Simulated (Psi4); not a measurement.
**H3NO (SMILES NO): CCSD/def2-TZVPP**

What is the vertical ionisation energy of H3NO at CCSD/def2-TZVPP? 

Program for the calculation: Psi4 1.11.

**1. Starting point**

H3NO has 5 atoms, charge 0, and is taken as a singlet. As SMILES, `NO`. The coordinates come from a PBE0-D4/def2-TZVP relaxation. This is one conformer, not always the lowest.

Bond lengths: N1–O2 1.422 Å, N1–H3 1.016 Å, N1–H4 1.016 Å, O2–H5 0.960 Å. Angles: N1–O2–H5 102.8°, O2–N1–H3 104.5°, O2–N1–H4 104.5°, H3–N1–H4 106.0°.

**2. A single-point energy at CCSD/def2-TZVPP**

input.json reads:

```json
{
 "schema_name": "qcschema_input",
 "schema_version": 1,
 "molecule": {
  "schema_name": "qcschema_molecule",
  "schema_version": 2,
  "symbols": ["N", "O", "H", "H", "H"],
  "geometry": [-0.31203158, -0.68273915, -0.60692334, 0.68872958, 1.25863319, 0.96009425, -0.30743954, -2.24881188, 0.50412224, -2.15740583, -0.20756752, -0.84321469, 2.08816626, 1.88046647, -0.01405956],
  "molecular_charge": 0,
  "molecular_multiplicity": 1,
  "fix_symmetry": "c1",
  "fix_com": true,
  "fix_orientation": true
 },
 "driver": "energy",
 "model": {
  "method": "ccsd",
  "basis": "def2-TZVPP"
 },
 "keywords": {
  "reference": "rhf",
  "puream": true,
  "e_convergence": 1e-09,
  "d_convergence": 1e-08,
  "scf_type": "pk",
  "num_frozen_docc": 2
 }
}
```

The run is started by

```
psi4 --qcschema input.json -n 1 --memory 2200MB
```

stdout:

```text
[...]
  Running in c1 symmetry.
[...]
  Nuclear repulsion =   39.593666455499566
[...]
  Multiplicity = 1
[...]
  Nalpha       = 9
  Nbeta        = 9
[...]
    Number of basis functions: 104
[...]
   @RHF iter   1:  -130.98533537946255   -6.39197e-01   3.55392e-03 ADIIS/DIIS
[...]
   @RHF iter  11:  -131.04905921254343   -3.49587e-12   2.89453e-09 DIIS
[...]
    Orbital Energies [Eh]
    ---------------------
    Doubly Occupied:
       1A    -20.582502     2A    -15.602576     3A     -1.399153
       4A     -1.077771     5A     -0.690304     6A     -0.677218
       7A     -0.621317     8A     -0.481077     9A     -0.425741
[...]
  @RHF Final Energy:  -131.04905921254343
   => Energetics <=
    Nuclear Repulsion Energy =             39.5936664554995659
    One-Electron Energy =                -258.1701352829687721
    Two-Electron Energy =                  87.5274096149257588
    Total Energy =                       -131.0490592125434546
[...]
 Multipole Moments:
 ------------------------------------------------------------------------------------
     Multipole            Electronic (a.u.)      Nuclear  (a.u.)        Total (a.u.)
 ------------------------------------------------------------------------------------
 L = 1.  Multiply by 2.5417464519 to convert [e a0] to [Debye]
 Dipole X            :         -3.0694874            2.9489365           -0.1205510
 Dipole Y            :         -4.9110568            4.7139785           -0.1970783
 Dipole Z            :         -3.2103354            3.0791386           -0.1311968
 Magnitude           :                                                    0.2656784
[...]
      * MP2 total energy                      = -131.513563125439987
[...]
      * CCSD total energy                     = -131.526865217730915
[...]
```

The result, in JSON:

```text
{
 "driver": "energy",
 "model": {
  "method": "ccsd",
  "basis": "def2-TZVPP"
 },
 "success": true,
 "return_result": -131.52686521773091,
 "properties": {
  "calcinfo_nbasis": 104,
  "calcinfo_nmo": 104,
  "calcinfo_nalpha": 9,
  "calcinfo_nbeta": 9,
  "calcinfo_natom": 5,
  "nuclear_repulsion_energy": 39.593666455499566,
  "return_energy": -131.52686521773091,
  "scf_one_electron_energy": -258.1701352829688,
  "scf_two_electron_energy": 87.52740961492576,
  "scf_dipole_moment": [-0.1205509585336002, -0.1970783014325317, -0.13119680487397467],
  "scf_total_energy": -131.04905921254343,
  "scf_iterations": 11,
  "mp2_same_spin_correlation_energy": -0.11214315099275213,
  "mp2_opposite_spin_correlation_energy": -0.3523607619035484,
  "mp2_singles_energy": -1.514702929468844e-26,
  "mp2_doubles_energy": -0.46450391289630055,
  "mp2_correlation_energy": -0.46450391289630055,
  "mp2_total_energy": -131.51356312544,
  "ccsd_same_spin_correlation_energy": -0.09974926210222118,
  "ccsd_opposite_spin_correlation_energy": -0.3780567430850169,
  "ccsd_singles_energy": 0.0,
  "ccsd_doubles_energy": -0.4778060051872381,
  "ccsd_correlation_energy": -0.47780600518723837,
  "ccsd_total_energy": -131.52686521773091,
  "ccsd_iterations": 16
 }
}
```

Run time: 20 s. Hardware: 1 thread of Intel Xeon 6975P-C (Granite Rapids), shared host; peak memory 1.4 GiB.

**3. The doublet cation**

job.py reads:

```python
import psi4

psi4.set_memory('2200 MB')
psi4.set_num_threads(1)
psi4.core.set_output_file('h3no.out', False)

molecule = psi4.geometry("""
1 2
N     -0.165120    -0.361290    -0.321170
O      0.364460     0.666040     0.508060
H     -0.162690    -1.190020     0.266770
H     -1.141650    -0.109840    -0.446210
H      1.105010     0.995100    -0.007440
symmetry c1
no_reorient
no_com
""")

psi4.set_options({
    'basis': 'def2-TZVPP',
    'reference': 'uhf',
    'puream': True,
    'e_convergence': 1e-09,
    'd_convergence': 1e-08,
    'scf_type': 'pk',
    'num_frozen_docc': 2,
    'maxiter': 100,
})

e, wfn = psi4.energy('ccsd', return_wfn=True)
print('E =', round(e, 9))
```

The run is started by

```
python job.py
```

h3no.out:

```text
[...]
  Running in c1 symmetry.
[...]
  Nuclear repulsion =   39.593666393662190
[...]
  Multiplicity = 2
[...]
  Nalpha       = 9
  Nbeta        = 8
[...]
    Number of basis functions: 104
[...]
   @UHF iter   1:  -130.62180798080871   -2.75670e-01   3.41138e-03 DIIS/ADIIS
[...]
   @UHF iter  17:  -130.70327522107982   -2.81375e-12   5.04479e-09 DIIS
[...]
   @S^2 Observed:                7.615907375E-01
[...]
    Orbital Energies [Eh]
    ---------------------
    Alpha Occupied:
       1A    -20.929341     2A    -16.057303     3A     -1.763103
       4A     -1.482092     5A     -1.078876     6A     -1.060862
       7A     -0.999688     8A     -0.876201     9A     -0.819850
    Alpha Virtual:
      10A     -0.103698    11A     -0.077684    12A     -0.037100
      13A      0.002387    14A      0.167400    15A      0.173780
      16A      0.192476    17A      0.273055    18A      0.310677
      19A      0.328819    20A      0.343398    21A      0.365285
      22A      0.407201    23A      0.468228    24A      0.507274
      25A      0.546338    26A      0.603140    27A      0.692832
[...]
  @UHF Final Energy:  -130.70327522107982
   => Energetics <=
    Nuclear Repulsion Energy =             39.5936663936621898
    One-Electron Energy =                -251.6822483506608137
    Two-Electron Energy =                  81.3853067359187747
    Total Energy =                       -130.7032752210798208
  UHF NO Occupations:
  HONO-2 :    7  A 1.9986065
  HONO-1 :    8  A 1.9971612
  HONO-0 :    9  A 1.0000000
  LUNO+0 :   10  A 0.0028388
  LUNO+1 :   11  A 0.0013935
[...]
 Multipole Moments:
 ------------------------------------------------------------------------------------
     Multipole            Electronic (a.u.)      Nuclear  (a.u.)        Total (a.u.)
 ------------------------------------------------------------------------------------
 L = 1.  Multiply by 2.5417464519 to convert [e a0] to [Debye]
 Dipole X            :         -3.0817860            2.9489365           -0.1328495
 Dipole Y            :         -5.1722271            4.7139785           -0.4582486
 Dipole Z            :         -3.5897123            3.0791386           -0.5105736
 Magnitude           :                                                    0.6988034
[...]
      * MP2 total energy                      = -131.119765373455436
[...]
      * CCSD total energy                     = -131.140325901390298
```

On the terminal:

```text
E = -131.140325901
```

Run time: 72 s. Hardware: 1 thread of Intel Xeon 6975P-C (Granite Rapids), shared host; peak memory 1.5 GiB.

**4. Results**

At CCSD/def2-TZVPP, 2 core orbitals frozen:

| quantity | value |
| --- | --- |
| singlet H3NO: total energy | -131.52687 Eh |
| singlet H3NO: HOMO energy (Hartree–Fock orbitals) | -11.58 eV |
| singlet H3NO: LUMO energy (Hartree–Fock orbitals) | 3.65 eV |
| singlet H3NO: HOMO–LUMO gap (Hartree–Fock orbitals) | 15.24 eV |
| singlet H3NO: correlation energy (2 core orbitals frozen) | -477.8 mEh |
| singlet H3NO: T1 diagnostic | 0.009 |
| doublet cation: total energy | -131.14033 Eh |
| doublet cation: HOMO energy (Hartree–Fock orbitals) (highest over α and β) | -22.11 eV |
| doublet cation: LUMO energy (Hartree–Fock orbitals) (lowest over α and β) | -7.50 eV |
| doublet cation: correlation energy (2 core orbitals frozen) | -437.1 mEh |
| doublet cation: ⟨S²⟩ of the reference determinant | 0.762 |
| doublet cation: T1 diagnostic | 0.036 |
| vertical ionisation energy (to the doublet cation) | 10.518 eV |

What this shows: Removing an electron at fixed nuclei costs 10.52 eV (243 kcal/mol). With no_com the log's rotational constants are taken about the origin, not the centre of mass, so they aren't the molecule's.
